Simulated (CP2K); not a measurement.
**C3H5NO− (SMILES C/N=C/[CH][O-]): AM1**

Aim: the energy difference between two shapes of C3H5NO− at AM1, from 2 runs. 

The results are computed with CP2K 2026.2.

3 further runs of the same task are left out: 3 set aside as unsound or not needed.

## (1) The system as given

The species is C3H5NO− (10 atoms), meant as a doublet with charge -1. As SMILES, `C/N=C/[CH][O-]`. The shape is that of a GFN2-xTB optimisation. This is one conformer, not always the lowest.

Bond lengths: C1–N2 1.421 Å, N2–C3 1.320 Å, C3–C4 1.400 Å, C4–O5 1.257 Å, C1–H6 1.102 Å, C1–H7 1.112 Å, C1–H8 1.103 Å, C3–H9 1.114 Å, C4–H10 1.127 Å. Some angles: C1–N2–C3 117.0°, N2–C3–C4 126.5°, C3–C4–O5 130.5°, N2–C1–H6 110.2°, N2–C1–H7 114.3°, N2–C1–H8 110.3°, N2–C3–H9 119.1°, C4–C3–H9 114.4°, C3–C4–H10 111.9°, O5–C4–H10 117.6°.

## (2) Energy and forces at AM1

molecule.inp

```
&GLOBAL
   PROJECT molecule
   RUN_TYPE ENERGY_FORCE
   PRINT_LEVEL MEDIUM
&END GLOBAL

&FORCE_EVAL
   METHOD QS
   &DFT
      CHARGE -1
      MULTIPLICITY 2
      UNRESTRICTED_KOHN_SHAM T
      &QS
         METHOD AM1
         EPS_DEFAULT 1.0E-10
         &SE
            &COULOMB
               CUTOFF [angstrom] 50
               RC_RANGE [angstrom] 0
            &END COULOMB
            &EXCHANGE
               CUTOFF [angstrom] 50
               RC_RANGE [angstrom] 0
            &END EXCHANGE
         &END SE
      &END QS
      &POISSON
         PERIODIC NONE
         POISSON_SOLVER ANALYTIC
      &END POISSON
      &SCF
         SCF_GUESS ATOMIC
         EPS_SCF 1.0E-06
         MAX_SCF 150
         ADDED_MOS 2
         &DIAGONALIZATION
            ALGORITHM STANDARD
         &END DIAGONALIZATION
         &MIXING
            METHOD DIRECT_P_MIXING
            ALPHA 0.4
         &END MIXING
      &END SCF
      &PRINT
         &MOMENTS
            PERIODIC F
            REFERENCE COM
            MAX_MOMENT 1
         &END MOMENTS
         &MO ON
            ENERGIES T
            OCCUPATION_NUMBERS T
            NDIGITS 6
            &EACH
               QS_SCF 0
            &END EACH
            ADD_LAST NUMERIC
         &END MO
         &HIRSHFELD OFF
         &END HIRSHFELD
      &END PRINT
   &END DFT
   &SUBSYS
      &CELL
         ABC [angstrom] 13.7 14.1 14.2
         PERIODIC NONE
      &END CELL
      &COORD
         UNIT bohr
         C     -1.6945174    -1.5739151     2.2022490
         N     -1.1079842     0.6052604     0.7476512
         C      0.7749389     0.4119792    -0.8756424
         C      1.6629212     2.3125712    -2.4890906
         O      0.9311814     4.5536730    -2.7842658
         H     -3.6783519    -2.1298725     1.8990425
         H     -0.4951460    -3.2467196     1.7789693
         H     -1.4965119    -1.1616524     4.2353109
         H      1.8062569    -1.4156694    -1.0335857
         H      3.2971941     1.6443641    -3.6806574
      &END COORD
      &TOPOLOGY
         &CENTER_COORDINATES
         &END CENTER_COORDINATES
      &END TOPOLOGY
   &END SUBSYS
   &PRINT
      &FORCES ON
      &END FORCES
   &END PRINT
&END FORCE_EVAL
```

Run with:

```bash
$ OMP_NUM_THREADS=1 cp2k.psmp -i molecule.inp -o molecule.out
```

What it wrote:

```text
CP2K| version string:                                       CP2K version 2026.2
[...]
 GLOBAL| Method name                                                        CP2K
[...]
 GLOBAL| Run type                                                   ENERGY_FORCE
[...]
                             - Atoms:                                         10
[...]
                             - Spherical basis functions:                     25
[...]
 Number of electrons:                                                         15
[...]
     1 P_Mix/Diag. 0.40E+00    0.0     0.39519212       -28.2834640685 -2.83E+01
[...]
    21 DIIS/Diag.  0.35E-06    0.0     0.00000083       -36.0220929269 -1.82E-11
  *** SCF run converged in    21 steps ***
  Core-core repulsion energy [eV]:                           1980.78290446073379
  Core Hamiltonian energy [eV]:                             -1590.41176786321239
  Two-electron integral energy [eV]:                        -2741.16426909768052
  Electronic energy [eV]:                                   -2960.99390241205265
  Total energy [eV]:                                         -980.21099795131897
  Atomic reference energy [eV]:                               978.94790132995661
  Heat of formation [kcal/mol]:                               -29.12770236101937
[...]
 SE_DIPOLE| Moment [Debye]         -0.55124809       3.92006001      -1.16790112
 SE_DIPOLE| Derivative [a.u.]       0.00000000       0.00000000       0.00000000
 ENERGY| Total FORCE_EVAL ( QS ) energy [hartree]            -36.022092926936452
 FORCES| Atomic forces [hartree/bohr]
 FORCES|   Atom     x               y               z               |f|
 FORCES|      1  6.66914439E-03  3.91002857E-03 -7.30483790E-03   1.06360927E-02
 FORCES|      2 -2.30680498E-02  7.62066320E-03  1.76466863E-02   3.00269041E-02
 FORCES|      3  1.23287848E-02 -1.21753553E-02 -5.99602419E-03   1.83354989E-02
 FORCES|      4  1.30472468E-02  1.53465178E-03 -1.24293379E-02   1.80851941E-02
 FORCES|      5 -3.86217903E-03  9.44909911E-03 -5.15580036E-04   1.02209453E-02
 FORCES|      6 -1.55536642E-02 -3.34294190E-03 -4.16959694E-03   1.64461932E-02
 FORCES|      7  5.33452050E-03 -1.20008643E-02 -1.01174819E-04   1.31334721E-02
 FORCES|      8  2.70194227E-03  4.76675867E-03  1.51559846E-02   1.61160277E-02
 FORCES|      9  3.01629085E-03 -1.24678526E-03 -2.18813441E-03   3.92942950E-03
 FORCES|     10 -6.14036573E-04  1.48474541E-03 -9.79846766E-05   1.60969278E-03
 FORCES| Sum     4.30211422E-16 -4.16333634E-17  1.15185639E-15
 FORCES| Total atomic force                                       1.23027978E-15
[...]
```

Run time: 1.1 s. Hardware: 1 thread of Intel Xeon 6975P-C (Granite Rapids), shared host; peak memory 0.19 GiB.

## (3) The distorted shape, same level

mol.inp

```
&global
   project_name mol
   run_type ENERGY_FORCE
   print_level MEDIUM
&end

&force_eval
   method QS
   &dft
      charge -1
      multiplicity 2
      lsd T
      &qs
         method AM1
         eps_default 1.0E-10
         &se
            &coulomb
               cutoff [angstrom] 50
               rc_range [angstrom] 0
            &end
            &exchange
               cutoff [angstrom] 50
               rc_range [angstrom] 0
            &end
         &end
      &end
      &poisson
         periodic NONE
         poisson_solver ANALYTIC
      &end
      &scf
         scf_guess ATOMIC
         eps_scf 1.0E-06
         max_scf 150
         added_mos 2
         &diagonalization
            algorithm STANDARD
         &end
         &mixing
            method DIRECT_P_MIXING
            alpha 0.4
         &end
      &end
      &print
         &moments
            periodic F
            reference COM
            max_moment 1
         &end
         &mo ON
            energies T
            occupation_numbers T
            ndigits 6
            &each
               qs_scf 0
            &end
            add_last NUMERIC
         &end
         &hirshfeld OFF
         &end
      &end
   &end
   &subsys
      &cell
         abc [angstrom] 13.7 14.1 14.2
         periodic NONE
      &end
      &coord
         UNIT bohr
         C     -1.7442720    -1.4521336     2.2611820
         N     -1.0683113     0.6887428     0.6642293
         C      0.8815005     0.3114665    -0.9399252
         C      1.5114596     2.1673628    -2.2833372
         O      0.9504132     4.5273416    -2.7367637
         H     -3.6584833    -2.0450824     1.8966520
         H     -0.4559304    -3.1922633     1.7752352
         H     -1.5569397    -1.0030874     4.3479858
         H      1.7791677    -1.5374131    -0.9373231
         H      3.3833864     1.5910587    -3.6812961
      &end
      &topology
         &center_coordinates
         &end
      &end
   &end
   ! extra output
   &print
      &forces ON
      &end
   &end
&end
```

Run with:

```bash
$ OMP_NUM_THREADS=1 cp2k.psmp -i mol.inp -o mol.out
```

What it wrote:

```text
CP2K| version string:                                       CP2K version 2026.2
[...]
 GLOBAL| Method name                                                        CP2K
[...]
 GLOBAL| Run type                                                   ENERGY_FORCE
[...]
                             - Atoms:                                         10
[...]
                             - Spherical basis functions:                     25
[...]
 Number of electrons:                                                         15
[...]
     1 P_Mix/Diag. 0.40E+00    0.0     0.38973732       -28.3226921367 -2.83E+01
[...]
    22 DIIS/Diag.  0.21E-06    0.0     0.00000041       -35.9679232742 -5.81E-12
  *** SCF run converged in    22 steps ***
  Core-core repulsion energy [eV]:                           1988.11106277474846
  Core Hamiltonian energy [eV]:                             -1588.40482643273958
  Two-electron integral energy [eV]:                        -2756.88640615820304
  Electronic energy [eV]:                                   -2966.84802951184110
  Total energy [eV]:                                         -978.73696673709242
  Atomic reference energy [eV]:                               978.94790132995661
  Heat of formation [kcal/mol]:                                 4.86426765354332
[...]
 SE_DIPOLE| Moment [Debye]          0.22943552       4.39800035      -2.08391410
 SE_DIPOLE| Derivative [a.u.]       0.00000000       0.00000000       0.00000000
 ENERGY| Total FORCE_EVAL ( QS ) energy [hartree]            -35.967923274188308
 FORCES| Atomic forces [hartree/bohr]
 FORCES|   Atom     x               y               z               |f|
 FORCES|      1  5.01815868E-02  5.91595530E-03 -1.94655743E-02   5.41488574E-02
 FORCES|      2 -3.35922077E-02 -3.34060235E-02  4.87985721E-02   6.80124949E-02
 FORCES|      3 -7.95019906E-02 -1.21911581E-01  1.23555451E-01   1.90916080E-01
 FORCES|      4  1.23548970E-01  2.09470552E-01 -1.94573787E-01   3.11450187E-01
 FORCES|      5  4.34772687E-03 -6.82937511E-02  2.25071991E-02   7.20382758E-02
 FORCES|      6 -2.77382083E-02 -4.83360141E-03 -4.73641413E-03   2.85518042E-02
 FORCES|      7 -1.48174465E-02  1.40362368E-02  1.37462406E-02   2.46075556E-02
 FORCES|      8  1.88325804E-03  1.05155093E-03 -1.02416808E-02   1.04663482E-02
 FORCES|      9  1.27082006E-02 -1.12247270E-02 -7.12261449E-03   1.83908808E-02
 FORCES|     10 -3.70198889E-02  9.19538894E-03  2.75326081E-02   4.70432977E-02
 FORCES| Sum     1.29063427E-15  3.33066907E-16 -2.35922393E-16
 FORCES| Total atomic force                                       1.35363575E-15
[...]
```

Run time: 0.97 s. Hardware: 1 thread of Intel Xeon 6975P-C (Granite Rapids), shared host; peak memory 0.19 GiB.

## (4) Results

Level: AM1.

| quantity | value |
| --- | --- |
| first shape: total energy | -36.02209 Eh |
| first shape: HOMO energy (highest over α and β) | -1.60 eV |
| first shape: LUMO energy (lowest over α and β) | 6.55 eV |
| first shape: heat of formation at this unrelaxed shape | -29.1 kcal/mol |
| first shape: largest force on an atom | 1.544 eV/Å |
| distorted shape: total energy | -35.96792 Eh |
| distorted shape: HOMO energy (highest over α and β) | -2.39 eV |
| distorted shape: LUMO energy (lowest over α and β) | 6.14 eV |
| distorted shape: heat of formation at this unrelaxed shape | 4.9 kcal/mol |
| distorted shape: largest force on an atom | 16.015 eV/Å |
| energy change with the atoms displaced | 1.474 eV |

What this shows: With the atoms displaced the energy rises by 1.47 eV (142 kJ/mol). The first shape isn't relaxed at this level, so the change isn't measured from a minimum. The largest force (first shape) is 1.54 eV/Å: the shape isn't a stationary point for this species at this level.
